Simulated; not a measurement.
The same path of BH6N (8 atoms, charge 0, multiplicity 1) was run twice with different band settings. Lost on the way: B1–H2, H5–N6. Made: H2–H5.

Theory: RKS PBE0-D4/def2-SVP.

Relaxed end points:

```xyz
8
Properties=species:S:1:pos:R:3
B -0.207 -0.791 -0.164
H 0.403 -1.083 -1.184
H -1.422 -0.786 -0.314
H 0.155 -1.432 0.814
H 1.205 0.857 0.299
N 0.199 0.760 0.157
H -0.067 1.378 -0.610
H -0.266 1.096 1.001
```

```xyz
8
Properties=species:S:1:pos:R:3
B -1.048 -0.673 0.523
H 2.522 0.250 -1.551
H -1.886 -0.998 -0.286
H -0.752 -1.384 1.456
H 1.873 0.173 -1.160
N -0.403 0.549 0.375
H -0.607 1.197 -0.376
H 0.301 0.887 1.019
```

Common settings: climbing image yes; spring 5.0 eV/Å²; optimiser quadratic models (default); start path through a guess of the saddle point; force threshold 0.03 eV/Å; iteration limit 60; end points relaxed.

| run | movable images |
| --- | --- |
| 1 | 7 |
| 2 | 2 |

**Question.** What does each run give, and how far can it be trusted?

**Answer.** Run 1: converged after 10 iterations, highest image 1.611 eV above the first end. Neighbouring images differ by up to 1.2 eV, so the band resolves the path poorly. A vibrational analysis at the climbing image gives one clearly imaginary mode, 1290i cm⁻¹: a first-order saddle point.
Run 2: converged after 24 iterations, highest image 1.611 eV above the first end. Neighbouring images differ by up to 1.6 eV, so the band resolves the path poorly. Another band between the same ends (7 images) ends at a top of the same energy, where a vibrational analysis finds 1 clearly imaginary mode. So few images can step over the top or miss a turn of the path.
The orbitals stay closed-shell, which can raise the energy where a bond breaks towards radicals; this wasn't checked here.

Wall-clock times: PBE0-D4/def2-SVP relaxation (2 runs, 8 atoms), 20 s each; PBE0-D4/def2-SVP vibrational analysis, 36 s; PBE0-D4/def2-SVP path search (2 runs, 8 atoms), 46 to 69 s each. They ran on one thread of Arm Neoverse V2. Launch command: `dft run input.yaml --threads 1 --pin off --max-ram 2048MiB --backend cpu --events-out ev --progress --plain --runs-dir out`. This isn't a like-for-like benchmark. The hosts were shared, so the times are rough. The program was a development build.
